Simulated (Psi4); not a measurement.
# SiH2 (SMILES [SiH2]) at HSE06/aug-cc-pVTZ

Aim: the vertical electron affinity of SiH2 at HSE06/aug-cc-pVTZ, from 2 runs. 

The calculation is run with Psi4 1.11.

## Step 1: The molecule

SiH2 has 3 atoms, charge 0, and is taken as a singlet. SMILES: `[SiH2]`. The shape is that of a PBE0-D4/def2-TZVP optimisation.

Bond lengths: Si1–H2 1.525 Å, Si1–H3 1.525 Å. Angles: H2–Si1–H3 91.2°.

## Step 2: Energy and forces at HSE06/aug-cc-pVTZ

The input, h2si.xyz:

```xyz
3
H2Si
Si    -0.491200     0.468600    -0.213600
H      0.840300     0.578600     0.522500
H     -0.349100    -1.047200    -0.308900
```

The input, h2si.py:

```python
import psi4

psi4.set_memory('2200 MB')
psi4.set_num_threads(1)
psi4.core.set_output_file('run.log', False)

with open('h2si.xyz') as f:
    atoms = ''.join(f.readlines()[2:])
geom = psi4.geometry('0 1\n' + atoms + 'symmetry c1\nno_reorient\nno_com')

psi4.set_options({
    'basis': 'aug-cc-pVTZ',
    'puream': True,
    'e_convergence': 1e-09,
    'd_convergence': 1e-08,
    'scf_type': 'pk',
    'dft_radial_points': 99,
    'dft_spherical_points': 590,
})

E, wfn = psi4.gradient("hse06", molecule=geom, return_wfn=True)
psi4.oeprop(wfn, "DIPOLE", "WIBERG_LOWDIN_INDICES", "MAYER_INDICES")
print('gradient / Eh bohr^-1')
print(E.np.round(6))
print(f'energy = {wfn.energy():.10f} Eh')
for k, v in sorted(psi4.core.scalar_variables().items()):
    print(f'{k:45s} {v:18.10f}')
```

Launch:

```sh
$ python h2si.py
```

run.log:

```text
[...]
  Running in c1 symmetry.
[...]
  Nuclear repulsion =    9.956246036569164
[...]
  Multiplicity = 1
[...]
  Nalpha       = 8
  Nbeta        = 8
[...]
    Number of basis functions: 96
[...]
   @RKS iter   1:  -290.47409413957774   -3.49860e-01   2.65738e-03 DIIS/ADIIS
[...]
   @RKS iter   8:  -290.50591534385580   -2.89901e-12   2.86542e-09 DIIS
[...]
    Orbital Energies [Eh]
    ---------------------
    Doubly Occupied:
       1A    -66.283432     2A     -5.338450     3A     -3.678031
       4A     -3.669201     5A     -3.666622     6A     -0.507379
       7A     -0.323849     8A     -0.238545
[...]
  @RKS Final Energy:  -290.50591534385580
   => Energetics <=
    Nuclear Repulsion Energy =              9.9562460365691638
    One-Electron Energy =                -421.7599064003353533
    Two-Electron Energy =                 137.7482316304614471
    DFT Exchange-Correlation Energy =     -16.4504866105510139
    Empirical Dispersion Energy =           0.0000000000000000
    VV10 Nonlocal Energy =                  0.0000000000000000
    Total Energy =                       -290.5059153438558042
[...]
  -Total Gradient:
     Atom            X                  Y                   Z
    ------   -----------------  -----------------  -----------------
       1        0.000783371476    -0.000739564554     0.000341535450
       2       -0.000790362356    -0.000177719697    -0.000449735817
       3        0.000013332367     0.000911237393     0.000110958308
[...]
 Multipole Moments:
 ------------------------------------------------------------------------------------
     Multipole            Electronic (a.u.)      Nuclear  (a.u.)        Total (a.u.)
 ------------------------------------------------------------------------------------
 L = 1.  Multiply by 2.5417464519 to convert [e a0] to [Debye]
 Dipole X            :         12.1147556          -12.0670351            0.0477205
 Dipole Y            :        -11.5573325           11.5118336           -0.0454988
 Dipole Z            :          5.2681459           -5.2473915            0.0207544
 Magnitude           :                                                    0.0691240
[...]
```

On the terminal:

```text
gradient / Eh bohr^-1
[[ 7.83e-04 -7.40e-04  3.42e-04]
 [-7.90e-04 -1.78e-04 -4.50e-04]
 [ 1.30e-05  9.11e-04  1.11e-04]]
energy = -290.5059153439 Eh
CURRENT ENERGY                                   -290.5059153439
CURRENT REFERENCE ENERGY                         -290.5059153439
DD SOLVATION ENERGY                                 0.0000000000
DFT FUNCTIONAL TOTAL ENERGY                      -290.5059153439
DFT TOTAL ENERGY                                 -290.5059153439
DFT VV10 ENERGY                                     0.0000000000
DFT XC ENERGY                                     -16.4504866106
GRID ELECTRONS ALPHA                                8.0000001226
GRID ELECTRONS BETA                                 8.0000001226
GRID ELECTRONS TOTAL                               16.0000002451
NUCLEAR REPULSION ENERGY                            9.9562460366
ONE-ELECTRON ENERGY                              -421.7599064003
PCM POLARIZATION ENERGY                             0.0000000000
PE ENERGY                                           0.0000000000
SCF ITERATION ENERGY                             -290.5059153439
SCF ITERATIONS                                      8.0000000000
SCF TOTAL ENERGY                                 -290.5059153439
TWO-ELECTRON ENERGY                               137.7482316305
XC GRID RADIAL POINTS                              99.0000000000
XC GRID SPHERICAL POINTS                          590.0000000000
XC GRID TOTAL POINTS                           171163.0000000000
```

It took 43 s on 1 thread of AMD EPYC 7R43 (Zen 3), shared host; peak memory 1.1 GiB.

## Step 3: The doublet anion

The input, h2si.inp:

```
memory 2200 MB

molecule {
  -1 2
  Si    -0.491200     0.468600    -0.213600
  H      0.840300     0.578600     0.522500
  H     -0.349100    -1.047200    -0.308900
  symmetry c1
  no_reorient
  no_com
}

set globals {
  basis                aug-cc-pVTZ
  reference            uks
  puream               true
  e_convergence        1e-09
  d_convergence        1e-08
  scf_type             pk
  dft_radial_points    99
  dft_spherical_points 590
  maxiter              100
}

E, wfn = gradient("hse06", return_wfn=True)
```

Launch:

```sh
$ psi4 h2si.inp h2si.out -n 1
```

h2si.out:

```text
[...]
  Running in c1 symmetry.
[...]
  Nuclear repulsion =    9.956246036569164
[...]
  Multiplicity = 2
[...]
  Nalpha       = 9
  Nbeta        = 8
[...]
    Number of basis functions: 96
[...]
   @UKS iter   1:  -290.42170369891778   -2.97470e-01   4.22241e-03 ADIIS/DIIS
[...]
   @UKS iter  11:  -290.55073684848230   -5.79803e-12   3.84376e-09 DIIS
[...]
   @S^2 Observed:                7.578880441E-01
[...]
    Orbital Energies [Eh]
    ---------------------
    Alpha Occupied:
       1A    -66.016886     2A     -5.074133     3A     -3.412145
       4A     -3.406761     5A     -3.404569     6A     -0.278542
       7A     -0.098752     8A     -0.015061     9A      0.038591
    Alpha Virtual:
      10A      0.107631    11A      0.136049    12A      0.140364
      13A      0.144000    14A      0.149950    15A      0.210787
      16A      0.225453    17A      0.227159    18A      0.228441
      19A      0.229037    20A      0.230876    21A      0.328204
      22A      0.334933    23A      0.348590    24A      0.349017
      25A      0.389033    26A      0.389662    27A      0.401592
[...]
  @UKS Final Energy:  -290.55073684848230
   => Energetics <=
    Nuclear Repulsion Energy =              9.9562460365691638
    One-Electron Energy =                -425.8252572893281354
    Two-Electron Energy =                 141.9265760707051243
    DFT Exchange-Correlation Energy =     -16.6083016664284315
    Empirical Dispersion Energy =           0.0000000000000000
    VV10 Nonlocal Energy =                  0.0000000000000000
    Total Energy =                       -290.5507368484822450
[...]
 Multipole Moments:
 ------------------------------------------------------------------------------------
     Multipole            Electronic (a.u.)      Nuclear  (a.u.)        Total (a.u.)
 ------------------------------------------------------------------------------------
 L = 1.  Multiply by 2.5417464519 to convert [e a0] to [Debye]
 Dipole X            :         12.9375990          -12.0670351            0.8705639
 Dipole Y            :        -12.3423062           11.5118336           -0.8304726
 Dipole Z            :          5.6259634           -5.2473915            0.3785719
 Magnitude           :                                                    1.2613020
[...]
  -Total Gradient:
     Atom            X                  Y                   Z
    ------   -----------------  -----------------  -----------------
       1        0.005854274432    -0.005577548792     0.002546590287
       2       -0.006312022260    -0.001837976974    -0.003639348117
       3        0.000461612369     0.007411837638     0.001094438181
[...]
```

Run time: 57 s. Hardware: 1 thread of AMD EPYC 7R43 (Zen 3), shared host; peak memory 1.1 GiB.

## Step 4: Results

At HSE06/aug-cc-pVTZ:

| quantity | value |
| --- | --- |
| singlet SiH2: total energy | -290.50592 Eh |
| singlet SiH2: dipole moment | 0.18 D |
| singlet SiH2: HOMO energy | -6.49 eV |
| singlet SiH2: LUMO energy | -3.52 eV |
| singlet SiH2: HOMO–LUMO gap | 2.97 eV |
| singlet SiH2: largest force on an atom | 0.058 eV/Å |
| doublet anion: total energy | -290.55074 Eh |
| doublet anion: HOMO energy (highest over α and β) | 1.05 eV |
| doublet anion: LUMO energy (lowest over α and β) | 2.93 eV |
| doublet anion: ⟨S²⟩ | 0.758 |
| doublet anion: largest force on an atom | 0.436 eV/Å |
| vertical electron affinity (to the doublet anion) | 1.220 eV |

In words: At fixed nuclei the extra electron is bound by 1.22 eV (118 kJ/mol). The HOMO (doublet anion) lies at positive energy, 1.05 eV; only total energies tell whether the electron is bound.
